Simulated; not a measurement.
O, triplet. Base run: the program with R2SCAN/def2-TZVP.

Here is a job for the program.
Input:
```yaml
crystal:
  periodic: [false, false, false]
  atoms:
    - {symbol: O, position_ang: [0.00000000, 0.00000000, 0.00000000]}
basis:
  gaussian:
    orbitals: def2-TZVP
hamiltonian:
  xc: r2scan
magnetization: {spin_polarized: true, initial_magnetization: 2}
```

Each row names what was changed in the base input (with any setting that the change needs).

```csv
change,ΔE vs base (eV),<S^2>
base,0.00,2.005
charge = 1; multiplicity = 4,13.68,3.753
charge = 0; multiplicity = 5,[?],[?]
charge = 1; multiplicity = 2,15.37,1.757
charge = 0; multiplicity = 5; reference = restricted open-shell,15.24,6.000
charge = -1; multiplicity = 2,[?],[?]
reference = restricted open-shell,0.11,2.000
charge = 0; multiplicity = 7,[?],[?]
charge = 2; multiplicity = 3; reference = restricted open-shell,49.28,2.000
charge = 0; multiplicity = 1,3.17,0.000
charge = 2; multiplicity = 3,49.17,2.003
```

Problem. What belongs in the gaps?

Solution. 
- charge = 0; multiplicity = 5, ΔE vs base (eV): 15.19
- charge = 0; multiplicity = 5, <S^2>: 6.001
- charge = -1; multiplicity = 2, ΔE vs base (eV): -0.92
- charge = -1; multiplicity = 2, <S^2>: 0.753
- charge = 0; multiplicity = 7, ΔE vs base (eV): 46.41
- charge = 0; multiplicity = 7, <S^2>: 12.000

All states are at the same geometry, so the differences are vertical. Another spin state of an ion may lie lower. The neutral quintet and septet put electrons into diffuse n = 3 (Rydberg) orbitals, which def2-TZVP cannot describe, so their energies are set by the basis and are much too high: the quintet comes out above the quartet cation here, whereas in the real atom it lies well below. The singlet is a closed-shell determinant, not the pure ¹D term. Anions also depend strongly on diffuse functions, and one that lies above the neutral species isn't bound at this level. A row whose <S^2> is well above S(S+1) is a mixture of spin states.
